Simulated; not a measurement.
A made-up structure of C3H5N, closed shell:

C1  (-0.807, 1.338, 0.217)
C2  (0.114, 0.395, 0.908)
N3  (0.680, -0.882, 0.380)
C4  (0.645, -1.460, -0.785)
H5  (-1.205, 2.319, 0.728)
H6  (-1.186, 1.157, -0.850)
H7  (0.484, 0.592, 2.005)
H8  (1.060, -2.442, -1.222)
H9  (0.215, -1.018, -1.382)
(Å)

It is relaxed with PBE-D4/def2-SVP and then PBE0-D4/def2-TZVP. Atoms count as bonded within 1.22 times the sum of their covalent radii (H–H: 0.88 Å). The end point is not checked to be a true minimum.

(1) Does its bonding change? (Judge from chemistry; the calculation decides.)

Results:

(1) Computed: No: no bond forms or breaks.

Where it ends: The first stage lowers the energy by 3.23 eV in 11 steps. It ends as C₃H₅N (C=CN=C):
| atom | x (Å) | y (Å) | z (Å) |
| --- | --- | --- | --- |
| C1 | -0.8078 | 1.1334 | 0.2366 |
| C2 | 0.1022 | 0.3518 | 0.8119 |
| N3 | 0.3457 | -0.9752 | 0.4717 |
| C4 | 0.6195 | -1.2729 | -0.7229 |
| H5 | -0.9872 | 2.1348 | 0.6053 |
| H6 | -1.4280 | 0.7723 | -0.5760 |
| H7 | 0.6663 | 0.6934 | 1.6759 |
| H8 | 0.7510 | -2.3196 | -0.9930 |
| H9 | 0.7382 | -0.5179 | -1.5095 |

For scale, one of the runs: PBE0-D4/def2-TZVP relaxation, 154 basis functions, launched by `dft run in.yaml --threads 2 --pin off --events-out ev --progress --plain --max-ram 4352MiB`. The run took about 28 s on 2 CPU threads of an Arm Neoverse V1 (shared host).
